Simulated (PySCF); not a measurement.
# Run times of cluster calculations

Single jobs in PySCF with density fitting, those on clusters of several parts including the runs of the parts alone, on shared hosts, each launched as `OMP_NUM_THREADS=1 python cluster_run.py task.json out`; times are rough.

```tsv
system (of a reaction: its main species)	parts or species	job	basis functions	threads × CPU	wall time	peak memory (GiB)
arsenic trifluoride and hydrogen sulfide	2	interaction energy with counterpoise and decomposition, PBE0-D3(BJ)/def2-TZVPD	238	1 × AMD EPYC 9R45 96-Core	17 s	1
methanol and 2 × water	3	NMR shieldings, PBE0/pcSseg-2, charges and field gradients	256	1 × AMD EPYC 9R45 96-Core	20 s	0.9
fluoromethane and cyanide	2	interaction energy with counterpoise and decomposition, wB97M-D3(BJ)/def2-TZVPD	178	1 × AMD EPYC 9R45 96-Core	13 s	0.82
silicon tetrafluoride and hydrogen cyanide	2	interaction energy with counterpoise and decomposition, PBE0-D3(BJ)/def2-SVPD	164	1 × AMD EPYC 9R45 96-Core	11 s	0.74
ammonia and carbon monoxide	2	CCSD(T) and MP2 interaction energies, CCSD(T) in aug-cc-pVDZ, MP2 up to aug-cc-pVQZ	378	1 × AMD EPYC 9R45 96-Core	32 s	1.1
```

```tsv
system (of a reaction: its main species)	parts or species	job	basis functions	threads × CPU
methane and hydrogen cyanide	2	CCSD(T) and MP2 interaction energies, CCSD(T) in aug-cc-pVDZ, MP2 up to aug-cc-pVQZ	470	1 × AMD EPYC 9R45 96-Core
Ca2+ and 5 × water	6	core levels, SCAN, 3 core holes	175	1 × AMD EPYC 9R45 96-Core
bromotrifluoromethane and acetonitrile	2	interaction energy with counterpoise and decomposition, PBE0-D3(BJ)/def2-SVPD	214	1 × AMD EPYC 9R45 96-Core
```

Problem. Estimate wall time and peak memory of the jobs in the second table.

Solution. methane and hydrogen cyanide, CCSD(T) and MP2 interaction energies: 67 s, 1.8 GiB; Ca2+ and 5 × water, core levels: 24 s, 0.53 GiB; bromotrifluoromethane and acetonitrile, interaction energy with counterpoise and decomposition: 20 s, 0.87 GiB.
